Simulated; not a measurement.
TlBiS2:
```
CELL_PARAMETERS angstrom
      2.07865     1.20011     7.44431
     -2.07865     1.20011     7.44431
      0.00000    -2.40022     7.44431
ATOMIC_POSITIONS crystal
  Tl 0.50000 0.50000 0.50000
  Bi 0.00000 0.00000 0.00000
  S  0.26316 0.26316 0.26316
  S  0.73684 0.73684 0.73684
```

Relaxed with PBE. Special points in fractions of this cell's reciprocal vectors: Γ (0.000, 0.000, 0.000); T (0.500, 0.500, 0.500); H2 (0.816, 0.184, 0.500); H0 (0.500, -0.184, 0.184); L (0.500, 0.000, 0.000); S0 (0.342, -0.342, 0.000); S2 (0.658, 0.000, 0.342); F (0.500, 0.000, 0.500).

Problem. List the band energies nearest the valence-band maximum at these points for plane-wave PAW PBE.

Solution. In eV from the valence-band maximum; about four levels below and three above (degenerate sets whole), none deeper than 8.9 eV; points with the same levels are listed once.

| k | below | above |
|---|---|---|
| Γ | -1.99 -1.99 -1.44 -1.44 0.00 | 0.50 2.06 2.06 |
| T | -1.57 -1.52 -1.52 -0.59 | 1.32 2.29 2.29 |
| H2 | -3.23 -2.11 -1.47 -1.06 | 2.43 2.44 3.61 |
| L | -2.55 -2.09 -1.84 -1.72 | 2.46 2.77 3.41 |
| S0 | -3.34 -2.10 -1.53 -0.83 | 1.95 2.82 3.44 |
| F | -3.18 -1.50 -1.43 -0.20 | 0.66 2.02 2.59 |

Space group R-3m. A phase with this formula and space group has been measured at room temperature (as given in COD 2209681: Acta Crystallographica Section E 62, i163 (2006)). The PBE relaxation kept the symmetry of its start; whether a distortion lowers the energy is not shown. No dispersion correction was used. Spin–orbit coupling is left out wherever it is not named.

Potentials: the later of the program's two PAW sets.
